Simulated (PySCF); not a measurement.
**Radiative rates from a computed spectrum**

Compound: C3H9OS (charge +1).
Z-matrix (Å and degrees, GFN2-xTB geometry), rows numbered from 1:
```
C 
S   1  1.7976
C   2  1.7975  1  107.15
C   2  1.7978  1  107.18  3  -114.73
O   2  1.4209  1  111.66  3   122.60
H   1  1.0839  2  109.53  3    57.20
H   1  1.0863  2  108.58  3   178.06
H   1  1.0864  2  108.61  3   -63.70
H   3  1.0863  2  108.68  1  -178.36
H   3  1.0838  2  109.49  1   -57.50
H   3  1.0863  2  108.69  1    63.36
H   4  1.0839  2  109.42  1    57.20
H   4  1.0864  2  108.63  1   -63.66
H   4  1.0864  2  108.67  1   178.07
```

Method used: TDDFT wB97X-D/def2-SVPD, vertical, gas phase, core orbitals frozen in the response (PySCF 2.14.0, density-fitted response routines).

Computed singlets with f of 0.002 or more:

| state | E (eV) | f |
| --- | --- | --- |
| S4 | 8.89 | 0.018 |
| S5 | 8.89 | 0.019 |
| S6 | 9.24 | 0.076 |
| S7 | 9.24 | 0.077 |
| S8 | 9.54 | 0.094 |

Give A, τ, |μ| and ∫σ dE for each state.

For one non-degenerate pair of states in vacuum, A = 0.6670 f ν̃² s⁻¹ with ν̃ in cm⁻¹, τ = 1/A, |μ|² = 3f / (2ΔE) in atomic units, and the integrated cross-section is ∫σ dE = 109.76 f Mb·eV.

```tsv
state	A (s⁻¹)	τ	|μ| (D)	∫σ dE (Mb·eV)
S4	6.1×10⁷	16 ns	0.73	2
S5	6.4×10⁷	16 ns	0.74	2
S6	2.8×10⁸	3.5 ns	1.47	8.3
S7	2.8×10⁸	3.5 ns	1.48	8.4
S8	3.7×10⁸	2.7 ns	1.61	10
```

States that coincide in energy are taken one by one. These lifetimes count emission to the ground state at the vertical energy alone; relaxation of the geometry and all other decay channels are left out.

Suppose S4 emitted 0.3 eV lower with the same transition dipole. How would A change?

At fixed |μ|, A goes as the cube of the energy: (8.59/8.89)³ = 0.90, which makes τ about 18 ns.

By what factor does the largest A in the list exceed the smallest?

S8 has 6.1 times the rate of S4.

How much energy does a mole of photons resonant with S8 carry?

9.540 eV × 96.485 = 920 kJ/mol (220 kcal/mol).

Timing: the TDDFT wB97X-D/def2-SVPD run behind this (14 atoms in its input) needed 22 s on one thread (processor not recorded).
